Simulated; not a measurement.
Input:

Input:
```yaml
crystal:
  periodic: [false, false, false]
  atoms:
    - {symbol: F, position_ang: [-0.00000000, -0.00000000, -0.10164744]}
    - {symbol: H, position_ang: [0.00000000, 0.00000000, 0.91482694]}
basis:
  gaussian:
    orbitals: def2-TZVPD
hamiltonian:
  xc: {name: B97M-V}
total_charge: 1
magnetization: {spin_polarized: true, initial_magnetization: 1}
output: {forces: true}
```

What final total energy does it print?

-99.86681 Eh (B97M-V/def2-TZVPD). The basis has 49 functions.
